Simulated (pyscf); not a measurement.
[O=Al]• + CH₄ → HO–Al [singlet] + CH₃• (hydrogen abstraction; doublet surface; C–H broken, H–O formed). Structures and frequencies: ωB97X-D3(BJ)/def2-SVP in PySCF. Rate constants from transition-state theory, ωB97M-D3(BJ)/def2-TZVP energies (ideal gas, 1 atm, RRHO with modes under 100 cm⁻¹ raised to 100, one conformer, R ln 2 for rigid chiral ones; no tunnelling), k in cm³ molecule⁻¹ s⁻¹.

```
T (K)  1000/T  log10 k
-----  ------  -------
298     3.354   -15.98
600     1.667   -13.20
900     1.111        ?
1200    0.833   -11.33
```

Problem. Fit an Arrhenius line to the three values, give the activation energy, and predict k at 900 K.

Solution. Least squares gives log10 k = -9.96 − 1.82 × 1000/T, so Ea = 1.82 × ln 10 × 1.987 = 8.3 kcal/mol, against an electronic barrier of 9.3. At 900 K the line gives -11.98; the computed value is -12.02 (ΔG‡ = 26.3 kcal/mol), close to the line. From the product side, [H₃C–Al–OH]• lies, by one bond made or cut, 50.6 kcal/mol under this saddle at ωB97M-D3(BJ). This is the saddle that the search found; another between the same sides may lie lower. The angle at the transferred H is 179°. The term symbol of open-shell O=Al was not checked; spin-orbit terms and orbital degeneracy are left out.
